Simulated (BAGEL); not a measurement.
**CH7NSi (SMILES C[SiH2]N): HF/6-31G(d) (density fitting with qzvpp-jkfit, spherical functions)**

What is the vertical singlet–triplet gap of CH7NSi at HF/6-31G* (density fitting with qzvpp-jkfit, spherical functions)? 

The calculation is run with BAGEL 1.2.2.

## 1. The molecule

The species is CH7NSi (10 atoms), meant as a singlet with charge 0. As SMILES, `C[SiH2]N`. The shape is that of a PBE0-D4/def2-TZVP optimisation. This is one conformer, not always the lowest.

Bond lengths: C1–Si2 1.871 Å, Si2–N3 1.720 Å, C1–H4 1.094 Å, C1–H5 1.093 Å, C1–H6 1.093 Å, Si2–H7 1.489 Å, Si2–H8 1.489 Å, N3–H9 1.007 Å, N3–H10 1.007 Å. Some angles: C1–Si2–N3 116.4°, C1–Si2–H7 108.4°, C1–Si2–H8 108.4°, N3–Si2–H7 106.9°, N3–Si2–H8 106.9°, Si2–C1–H4 110.5°, Si2–C1–H5 111.2°, Si2–C1–H6 111.2°, Si2–N3–H9 120.7°, Si2–N3–H10 120.7°.

## 2. The energy at HF/6-31G(d) (density fitting with qzvpp-jkfit, spherical functions)

job.json reads:

```json
{ "bagel" : [

{
  "title" : "molecule",
  "basis" : "6-31gs.json",
  "df_basis" : "qzvpp-jkfit",
  "angstrom" : true,
  "geometry" : [
    { "atom" : "C", "xyz" : [   -1.164000,    0.523700,   -0.550500 ] },
    { "atom" : "Si", "xyz" : [    0.201300,   -0.665200,   -0.076700 ] },
    { "atom" : "N", "xyz" : [    1.478100,   -0.020900,    0.879700 ] },
    { "atom" : "H", "xyz" : [   -1.921800,    0.016300,   -1.155000 ] },
    { "atom" : "H", "xyz" : [   -0.773200,    1.361000,   -1.134500 ] },
    { "atom" : "H", "xyz" : [   -1.657900,    0.930900,    0.335700 ] },
    { "atom" : "H", "xyz" : [    0.818500,   -1.192400,   -1.324900 ] },
    { "atom" : "H", "xyz" : [   -0.399200,   -1.784200,    0.700500 ] },
    { "atom" : "H", "xyz" : [    2.165200,    0.593000,    0.474400 ] },
    { "atom" : "H", "xyz" : [    1.336200,    0.186700,    1.854400 ] }
  ]
},
{ "title" : "hf" },
{ "title" : "print", "file" : "orbitals.molden", "orbitals" : true }

]}
```

The basis set 6-31G* is read from a file made from the Basis Set Exchange's data (not shown).

Command:

```sh
$ BAGEL_NUM_THREADS=1 BAGEL job.json > job.out
```

Standard output:

```text
* using 1 threads per process

  ===============================================================
  ===============================================================

  *** Geometry ***

  { "atom" : "C", "xyz" : [     -2.199641,      0.989650,     -1.040294 ] },
  { "atom" : "Si", "xyz" : [      0.380402,     -1.257046,     -0.144942 ] },
  { "atom" : "N", "xyz" : [      2.793204,     -0.039495,      1.662392 ] },
  { "atom" : "H", "xyz" : [     -3.631676,      0.030803,     -2.182634 ] },
  { "atom" : "H", "xyz" : [     -1.461136,      2.571917,     -2.143894 ] },
  { "atom" : "H", "xyz" : [     -3.132977,      1.759146,      0.634381 ] },
  { "atom" : "H", "xyz" : [      1.546741,     -2.253309,     -2.503698 ] },
  { "atom" : "H", "xyz" : [     -0.754379,     -3.371649,      1.323753 ] },
  { "atom" : "H", "xyz" : [      4.091635,      1.120608,      0.896486 ] },
  { "atom" : "H", "xyz" : [      2.525052,      0.352812,      3.504308 ] },

  Number of auxiliary basis functions:      406

  Since a DF basis is specified, we compute 2- and 3-index integrals:
    o Being stored without compression. Storage requirement is 0.012 GB

  Number of basis functions:       60
  Number of electrons      :       34

    * METHOD: MOLECULE                             0.15

  *** RHF ***

  === Nuclear Repulsion ===
   116.4321246787

      * DIIS with orbital gradients will be used.

  === RHF iteration (6-31gs.json) ===
      0       -385.16052153          0.02417482           0.03
      1       -385.28819719          0.01212221           0.03
      2       -385.32872396          0.00190549           0.03
      3       -385.32992536          0.00042862           0.03
      4       -385.32998781          0.00006791           0.03
      5       -385.32999025          0.00001196           0.03
      6       -385.32999035          0.00000289           0.03
      7       -385.32999035          0.00000099           0.03
      8       -385.32999035          0.00000024           0.03
      9       -385.32999035          0.00000009           0.03
     10       -385.32999035          0.00000003           0.03
     11       -385.32999035          0.00000001           0.03
    * SCF iteration converged.

    * Permanent dipole moment:
           (   -0.004520,    -0.613941,    -0.182955) a.u.

    * METHOD: HF                                   0.47

    * METHOD: PRINT                                0.01

  ===============================================================
```

Wall time 0.77 s (1 thread of Arm Neoverse V1, shared host).

## 3. The triplet

job.json reads:

```json
{ "bagel": [

{
  "title": "molecule",
  "basis": "6-31gs.json",
  "df_basis": "qzvpp-jkfit",
  "angstrom": true,
  "geometry": [
    { "atom": "C", "xyz": [      -1.164000,       0.523700,      -0.550500 ] },
    { "atom": "Si", "xyz": [       0.201300,      -0.665200,      -0.076700 ] },
    { "atom": "N", "xyz": [       1.478100,      -0.020900,       0.879700 ] },
    { "atom": "H", "xyz": [      -1.921800,       0.016300,      -1.155000 ] },
    { "atom": "H", "xyz": [      -0.773200,       1.361000,      -1.134500 ] },
    { "atom": "H", "xyz": [      -1.657900,       0.930900,       0.335700 ] },
    { "atom": "H", "xyz": [       0.818500,      -1.192400,      -1.324900 ] },
    { "atom": "H", "xyz": [      -0.399200,      -1.784200,       0.700500 ] },
    { "atom": "H", "xyz": [       2.165200,       0.593000,       0.474400 ] },
    { "atom": "H", "xyz": [       1.336200,       0.186700,       1.854400 ] }
  ]
},

{ "title": "uhf", "nopen": 2 },

{ "title": "print", "file": "orbitals.molden", "orbitals": true }

]}
```

The basis set 6-31G* is read from a file made from the Basis Set Exchange's data (not shown).

Command:

```sh
$ BAGEL_NUM_THREADS=1 BAGEL job.json > job.out
```

Standard output:

```text
* using 1 threads per process

  ===============================================================
  ===============================================================

  *** Geometry ***

  { "atom" : "C", "xyz" : [     -2.199641,      0.989650,     -1.040294 ] },
  { "atom" : "Si", "xyz" : [      0.380402,     -1.257046,     -0.144942 ] },
  { "atom" : "N", "xyz" : [      2.793204,     -0.039495,      1.662392 ] },
  { "atom" : "H", "xyz" : [     -3.631676,      0.030803,     -2.182634 ] },
  { "atom" : "H", "xyz" : [     -1.461136,      2.571917,     -2.143894 ] },
  { "atom" : "H", "xyz" : [     -3.132977,      1.759146,      0.634381 ] },
  { "atom" : "H", "xyz" : [      1.546741,     -2.253309,     -2.503698 ] },
  { "atom" : "H", "xyz" : [     -0.754379,     -3.371649,      1.323753 ] },
  { "atom" : "H", "xyz" : [      4.091635,      1.120608,      0.896486 ] },
  { "atom" : "H", "xyz" : [      2.525052,      0.352812,      3.504308 ] },

  Number of auxiliary basis functions:      406

  Since a DF basis is specified, we compute 2- and 3-index integrals:
    o Being stored without compression. Storage requirement is 0.012 GB

  Number of basis functions:       60
  Number of electrons      :       34

    * METHOD: MOLECULE                             0.15

  *** Open-shell HF ***

  === Nuclear Repulsion ===
   116.4321246787

      * DIIS with orbital gradients will be used.

  === UHF iteration (6-31gs.json) ===
      0       -384.82611646          0.04476800           0.06
      1       -384.93841188          0.03808137           0.06
      2       -384.99776989          0.02737567           0.06
      3       -385.07264779          0.00551484           0.06
      4       -385.08634283          0.00369905           0.06
      5       -385.09697080          0.00190688           0.06
      6       -385.09972677          0.00070168           0.06
      7       -385.10013524          0.00038243           0.06
      8       -385.10032030          0.00047057           0.06
      9       -385.10037864          0.00009165           0.06
     10       -385.10039375          0.00003874           0.06
     11       -385.10039629          0.00001849           0.06
     12       -385.10039681          0.00000903           0.06
     13       -385.10039700          0.00000425           0.06
     14       -385.10039703          0.00000176           0.06
     15       -385.10039703          0.00000094           0.06
     16       -385.10039703          0.00000040           0.06
     17       -385.10039703          0.00000020           0.06
     18       -385.10039703          0.00000009           0.06
     19       -385.10039703          0.00000005           0.06
     20       -385.10039703          0.00000003           0.06
     21       -385.10039703          0.00000002           0.06
     22       -385.10039703          0.00000001           0.06
     23       -385.10039703          0.00000001           0.06
    * SCF iteration converged.

    * S^2 (UHF) is 2.0088

    * Permanent dipole moment:
           (   -0.209330,    -0.345008,    -0.227045) a.u.

    * METHOD: UHF                                  1.50

    * METHOD: PRINT                                0.01

  ===============================================================
```

Run time: 1.8 s. Hardware: 1 thread of Arm Neoverse V1, shared host.

## 4. What came out

Level: HF/6-31G* (density fitting with qzvpp-jkfit, spherical functions).

| quantity | value |
| --- | --- |
| singlet: total energy | -385.32999 Eh |
| singlet: dipole moment | 1.63 D |
| singlet: HOMO energy | -10.47 eV |
| singlet: LUMO energy | 4.67 eV |
| singlet: HOMO–LUMO gap | 15.13 eV |
| triplet: total energy | -385.10040 Eh |
| triplet: dipole moment | 1.18 D |
| triplet: ⟨S²⟩ | 2.009 |
| vertical energy of the triplet above the singlet | 6.248 eV |

In words: At this shape the triplet lies 6.25 eV (603 kJ/mol) above the singlet.
